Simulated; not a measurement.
The same path of BH4N + H (7 atoms, charge 0, multiplicity 2) was run twice with different band settings. Lost on the way: B1–H2. Made: H2–H7.

Level of theory: UKS PBE-D4/def2-mTZVP.

Relaxed end points:

```xyz
7
Properties=species:S:1:pos:R:3
B -0.050 0.118 -0.319
H -0.288 -0.309 0.779
N 1.251 0.016 -0.810
H 2.018 -0.399 -0.286
H 1.536 0.351 -1.728
H -0.892 0.627 -1.009
H 0.338 -0.404 3.763
```

```xyz
7
Properties=species:S:1:pos:R:3
B 0.045 -0.199 -0.561
H -0.169 -0.364 2.183
N 1.333 -0.015 -1.025
H 2.074 -0.705 -0.912
H 1.655 0.823 -1.517
H -0.851 0.591 -0.678
H -0.174 -0.131 2.900
```

Common settings: spring 5.0 eV/Å²; optimiser quadratic models (default); start path through a guess of the saddle point; force threshold 0.05 eV/Å; iteration limit 60; end points relaxed.

| run | movable images | climbing image |
| --- | --- | --- |
| 1 | 7 | yes |
| 2 | 8 | no |

Q: What does each run give, and how far can it be trusted?

A: Run 1: converged after 25 iterations, highest image 0.281 eV above the first end. A vibrational analysis at the climbing image gives one clearly imaginary mode, 489i cm⁻¹: a first-order saddle point.
Run 2: converged after 33 iterations, highest image 0.276 eV above the first end. No image climbed, so the highest image needn't sit at the top of the path.

Wall times: PBE-D4/def2-mTZVP relaxation (2 runs, 7 atoms), 11 to 12 s each; PBE-D4/def2-mTZVP vibrational analysis, 30 s; PBE-D4/def2-mTZVP path search (2 runs, 7 atoms), 3.4 to 5.2 min each. They ran on one thread of Arm Neoverse V2. Each time covers all that its run computed. The hosts were shared, so the times are rough. The program was a development build.
